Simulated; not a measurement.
**Si–SiH–Si, doublet: the ladder up to RCCSDT(Q)**

Geometry: that of the Si–SiH–Si, quartet, kept fixed.

```xyz
4

Si    0.0000    0.0881    2.2585
Si    0.0000   -0.2237    0.0000
Si    0.0000    0.0881   -2.2585
H     0.0000    1.3262    0.0000
```

Basis cc-pVDZ. Correlated methods freeze the noble-gas cores, which leaves 13 electrons in 44 orbitals. R marks a restricted (for open shells ROHF) determinant, U an unrestricted one. Active spaces: frontier = (9e, 9o) about the gap.

Full CI isn't at hand for all of this; RCCSDT(Q) serves as the reference, and is uncertain by about the last step of the cluster series. The frozen core follows each run's orbitals, which can shift R against U totals by a few meV.

Unrestricted rows (U) aren't spin-pure: their determinants' ⟨S²⟩ exceeds S(S+1) by up to 0.59, so they mix in states of higher spin. HF rows are the lowest solutions found. Coupled cluster chose its determinant by trial CCSD, here up to 0.11 eV above the lowest Hartree–Fock solution of its kind, and MP2 stands on that determinant too.

- UHF ⟨S²⟩: 1.336
- T1 diagnostic (RCCSD): 0.0407
- largest doubles amplitude (RCCSD): 0.125
- T1 diagnostic (UCCSD): 0.0677

```csv
level,E − E(determinant under the R cluster runs) (eV)
UHF,-0.7236
RMP2,-6.9999
UMP2,-6.5697
RCCSD,-8.1502
UCCSD,-8.1846
RCCSD(T),-8.6269
UCCSD(T),-8.5978
```

Q: Estimate how far RCCSDT(Q) in cc-pVDZ lies from RCCSD(T). The table doesn't fix it; the size of (T) and the diagnostics are the guide.

A: RCCSDT(Q) in cc-pVDZ lies 10.0 kJ/mol below RCCSD(T), which is 22 % of the (T) step (-46.0 kJ/mol). T1 is raised, a doubles amplitude is large, but (T) still catches most of what CCSD lacks. The miss exceeds 1 kcal/mol.

The other levels:

| level | E − E(RCCSDT(Q)) (kJ/mol) | share of correlation (%) | wall time |
| --- | --- | --- | --- |
| BCCD(T) | 10.5 | 98.75 | 99 s |
| RCCSDT | 4.9 | 99.42 | – |
| UCCSDT | 4.0 | 99.53 | – |
| UCCSDT(Q) | -0.7 | 100.09 | 5.6 min |
| CASSCF (frontier space) | 603.9 | 28.30 | – |
| NEVPT2 (frontier space) | 151.2 | 82.05 | 92 s |

The correlation energy at RCCSDT(Q), counted from the determinant under the R cluster runs, is -8.730 eV. That run took 5.5 min on 1 thread of AMD EPYC, shared host.

Run but not shown, since their state or frozen core can't be matched to the reference's or they repeat it: RHF, CISD.

Times hold each run's SCF and search for its determinant on a shared host, so for small cases they say little of a method's own cost; they ran on 1 thread of AMD EPYC.
